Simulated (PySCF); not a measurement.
Compound: 2-pentyne, C₅H₈.
Atom-mapped SMILES: `[CH3:1][C:2]#[C:3][CH2:4][CH3:5]` (hydrogens: H6, H7, H8 on C1; H9, H10 on C4; H11, H12, H13 on C5)

Theory: core-valence-separated Tamm–Dancoff BHandHLYP/aug-pcX-1 (pcseg-1 on H) in PySCF, non-relativistic, gas phase, PBE0-D3(BJ)/def2-SVP geometry.

Computed carbon K-edge spectrum, Gaussian lines of 0.3 eV full width, highest printed point 100; it ends one width below the last computed root. BHandHLYP without relativity tends to put these K edges a few eV too low, so spacings mean more than positions.

| photon energy (eV) | absorption |
| --- | --- |
| 283.5 | 1 |
| 283.6 | 7 |
| 283.7 | 32 |
| 283.8 | 76 |
| 283.9 | 100 |
| 284.0 | 75 |
| 284.1 | 32 |
| 284.2 | 8 |
| 284.3 | 1 |
| 284.4 | 0 |
| 284.5 | 0 |
| 284.6 | 0 |
| 284.7 | 0 |
| 284.8 | 0 |
| 284.9 | 0 |
| 285.0 | 0 |
| 285.1 | 0 |
| 285.2 | 1 |
| 285.3 | 2 |
| 285.4 | 3 |
| 285.5 | 3 |
| 285.6 | 2 |
| 285.7 | 2 |
| 285.8 | 3 |
| 285.9 | 7 |
| 286.0 | 12 |
| 286.1 | 20 |
| 286.2 | 25 |
| 286.3 | 29 |
| 286.4 | 35 |
| 286.5 | 43 |
| 286.6 | 35 |
| 286.7 | 17 |
| 286.8 | 5 |
| 286.9 | 1 |
| 287.0 | 1 |

Task: Where are the maxima, and which lines make them up?

Result: 3 maxima:
- 283.9 eV: C2 + C3 (alkyne carbon), 283.88 eV, f = 0.117, sum of 2, 51 % of the height at the exact maximum; C3 (alkyne carbon), 283.90 eV, f = 0.075, 1s→π*, 33 % of the height at the exact maximum; C2 (alkyne carbon), 283.98 eV, f = 0.042, 1s→π*, 15 % of the height at the exact maximum
- 285.4 eV: C5 (methyl carbon), 285.45 eV, f = 0.008, 100 % of the height at the exact maximum
- 286.5 eV: C1 (propargylic carbon), 286.53 eV, f = 0.055, sum of 2, 57 % of the height at the exact maximum; C4 (propargylic carbon), 286.52 eV, f = 0.026, 27 % of the height at the exact maximum

Further lines of some strength in the range: C4, 286.07 eV, f = 0.012; C5, 286.18 eV, f = 0.027; C5, 286.30 eV, f = 0.027.

Roots within 0.03 eV on the same or equivalent atoms count as one line; shares under 12 % aren't listed.

Vibrational structure and lifetime widths aren't in the curve. The ionisation threshold wasn't computed; near and above it a finite basis only mimics Rydberg series and continuum.

Cost: the PySCF run behind this (13 atoms in its input) needed 33 s on one thread (processor not recorded).
